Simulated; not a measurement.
Relaxed structures of C₂H₄OS, singlet (PBE0-D4/def2-TZVP; forces vanish, vibrations not checked; lower isomers may exist, and structures with a doubtful reference or unclear bonds are left out; Å). Basis: def2-TZVPP; cores frozen in the correlated methods.

Question: Rank them by CCSD(T) energy, lowest first, and give each one's height above the lowest. Links in brackets join atoms within 1.22 times the sum of their covalent radii (1.1 for two metals). (An estimate is asked for; the value comes from the calculation.)
A.
C₂H₄OS (OCC=S)
```
8
angstrom
O -0.4482 1.6793 -0.6861
C -0.7648 0.4100 -0.1660
C 0.4212 -0.4993 -0.1181
S 0.7216 -1.5834 1.0286
H 0.1138 2.1352 -0.0539
H -1.4920 -0.0305 -0.8595
H 1.1020 -0.3752 -0.9652
H -1.2408 0.4586 0.8197
```
B.
a complex of C₂H₂S ([C]1[CH][SH]1) + H₂O
```
8
angstrom
O -1.4514 1.3981 -0.8694
C 1.1368 -0.0090 -0.6832
C 1.4350 -0.4686 0.4928
S -0.0434 -1.3831 0.1031
H -1.4093 2.3534 -0.7926
H -0.5764 1.1339 -1.1949
H 2.0632 -0.4973 1.3654
H -1.0036 -0.5653 0.5980
```
C.
C₂H₄OS ([OH2][CH][CH][S])
```
8
angstrom
O -0.8155 1.6937 -0.7648
C -0.8236 0.1961 -0.4276
C 0.3117 -0.2982 0.1106
S 0.5846 -1.8818 0.5625
H -0.1149 1.8980 -1.4019
H -1.7787 -0.2018 -0.7138
H 1.1180 0.4394 0.2552
H -0.6814 2.2242 0.0345
```
D.
C₂H₄OS (OC=CS)
```
8
angstrom
O -0.7034 1.6703 -0.7415
C -0.6633 0.3982 -0.3062
C 0.4297 -0.2908 0.0196
S 0.3252 -1.9976 0.4096
H 0.1916 2.0230 -0.7932
H -1.6532 -0.0404 -0.2500
H 1.4159 0.1615 -0.0506
H 0.6575 -1.9243 1.7122
```

Answer: The calculation gives: D (0.00 kcal/mol), A (3.52 kcal/mol), B (61.50 kcal/mol), C (66.66 kcal/mol). Heights count from the lowest.

No T1 diagnostic of these runs exceeds 0.017. The restricted Hartree–Fock reference is unstable towards an unrestricted one at one or more of these structures.

For scale, one of the runs: CCSD(T)/def2-TZVPP, 191 basis functions, launched by `dft run in.yaml --threads 2 --pin off --events-out ev --progress --plain --max-ram 4352MiB`. Hardware: 2 CPU threads of an Arm Neoverse V2, shared host. Wall time 72 s; peak host memory 2.1 GiB.
